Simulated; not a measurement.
Input for the program: R-PBE0/def2-TZVPPD on CH4O (SMILES CO) with ghost functions, monomers drawn apart or pushed together. Files ending in .json are basis or fitting sets from the Basis Set Exchange.

Input:
```yaml
crystal:
  periodic: [false, false, false]
  atoms:
    - {symbol: C, position_ang: [0.19168851, -0.45035820, 4.63991658]}
    - {symbol: O, position_ang: [0.27912360, -1.11133215, 5.89572858]}
    - {symbol: H, position_ang: [-0.82477578, -0.10977302, 4.41729152]}
    - {symbol: H, position_ang: [0.48170019, -1.17484122, 3.88068609]}
    - {symbol: H, position_ang: [0.86940259, 0.40690076, 4.57156876]}
    - {symbol: H, position_ang: [0.02619602, -0.49222543, 6.58735726]}
basis:
  gaussian:
    orbitals: def2-TZVPPD.json
    ghost_atoms:
      - {symbol: S, position_ang: [0.08035804, 1.49548586, -0.19620550]}
      - {symbol: H, position_ang: [1.29801576, 0.93039521, -0.21268552]}
      - {symbol: H, position_ang: [-0.53190062, 0.32486186, -0.43573455]}
hamiltonian:
  xc: {name: PBE0}
scf: {lower_state_search: off}
```

It printed:

```
WARN dft: RAYON_NUM_THREADS=1 ignored (pool sized by the plan → 1); use --threads N
Functional definition: PBE0
these checks for a lower state are left out or cut short: stability, starts, cluster_reference, orbital_swaps, neighbouring_geometries, increment
integrals: 0.11 GiB planned
1013 factors; their error is unknown
mean field: 0.97 GiB planned
mean field evaluation 1: about -3142.3459 eV, gradient 4.8e1 eV
mean field evaluation 2: about -3138.3361 eV, gradient 6.7e1 eV
mean field evaluation 4: about -3146.7563 eV, gradient 2.5e0 eV
mean field evaluation 8: about -3146.7639 eV, gradient 3.4e-2 eV
mean field -3146.76389367 eV, -115.6414401390 hartree, gradient 4.2e-6 eV, S^2 0.000000; 0 other end points of the search recorded, 0 dependent functions left out
reference -3146.76392426 eV, -115.6414412632 hartree; 9, 9 occupied and 221, 221 virtual orbitals, 1013 factors
Total energy: -3146.76392426 eV, -115.6414412632 hartree
Checks for a lower state left out: stability, starts, cluster_reference, orbital_swaps, neighbouring_geometries, increment
```

The run converged.

Cost: around 1.2 core-seconds (rough).
